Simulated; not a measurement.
Conformers of C$_{4}$H$_{6}$O$_{2}$, SMILES `CC(=O)CC=O`, each relaxed with PBE0-D4/def2-TZVP. CBS adds the triple-zeta coupled-cluster correction to the MP2 limit.

Not all of them had a frequency check.

Conformer A:

Z-matrix (Å, degrees):
```
C
C 1 1.499
H 1 1.094 2 109.7
H 1 1.088 2 110.4 3 -121.7
H 1 1.094 2 109.8 3 116.9
O 2 1.205 1 123.2 3 122.4
C 2 1.521 1 116.6 3 -55.8
C 7 1.510 2 109.4 1 114.8
H 7 1.089 2 113.6 1 -7.9
H 7 1.096 2 106.8 1 -129.5
O 8 1.198 7 123.8 2 -127.5
H 8 1.108 7 114.4 2 51.8
```

Conformer B:

```xyz
12

C    -1.604    0.128   -0.160
C    -0.292    0.741   -0.540
O    -0.188    1.875   -0.935
C     0.943   -0.131   -0.412
C     1.324   -0.506    0.996
O     0.659   -0.313    1.975
H    -2.414    0.828   -0.356
H    -1.768   -0.801   -0.714
H    -1.577   -0.130    0.902
H     0.808   -1.074   -0.959
H     1.793    0.382   -0.872
H     2.316   -0.999    1.075
```

(1) Which is lowest in electronic energy at CCSD(T)/CBS (frozen core, def2 sets), and by how much? (An estimate is asked.)

(2) Give the energies relative to A (kJ/mol) with PBE-D4/def2-TZVPP, r2SCAN-D4/def2-TZVPP, B3LYP-D4/def2-TZVPP, ωB97X-V/def2-TZVPP, MP2/def2-TZVPP, SCS-MP2/def2-TZVPP, MP2/CBS(def2). (An estimate is asked.)

Answers

(1) The calculation gave: A; B lies 1.2 kJ/mol higher. Gaps under about 2 kJ/mol don't settle the order.

(2) The calculation gave: 
```json
{"level": "PBE-D4/def2-TZVPP", "B": "3.1"}
{"level": "r2SCAN-D4/def2-TZVPP", "B": "3.4"}
{"level": "B3LYP-D4/def2-TZVPP", "B": "1.3"}
{"level": "ωB97X-V/def2-TZVPP", "B": "0.9"}
{"level": "MP2/def2-TZVPP", "B": "1.6"}
{"level": "SCS-MP2/def2-TZVPP", "B": "1.6"}
{"level": "MP2/CBS(def2)", "B": "1.6"}
```

B3LYP here is the variant with VWN-RPA as its local correlation; programs differ in this.

Wall times of runs on species here (12 atoms): PBE-D4/def2-TZVPP single point (2 runs), 1.4 to 1.7 s each; PBE0-D4/def2-TZVPP single point (2 runs), 1.6 to 1.9 s each; B3LYP-D4/def2-TZVPP single point (2 runs), 2.5 to 2.6 s each; wB97X-V/def2-TZVPP single point (2 runs), 3.6 to 3.8 s each; CCSD(T)/def2-TZVPP single point (2 runs), 61 to 67 s each; PBE0-D4/def2-TZVP vibrational analysis, 1.9 min. They ran on 4 threads of Intel Xeon 6975P-C. The hosts were shared, so the times are rough. The program was a development build.
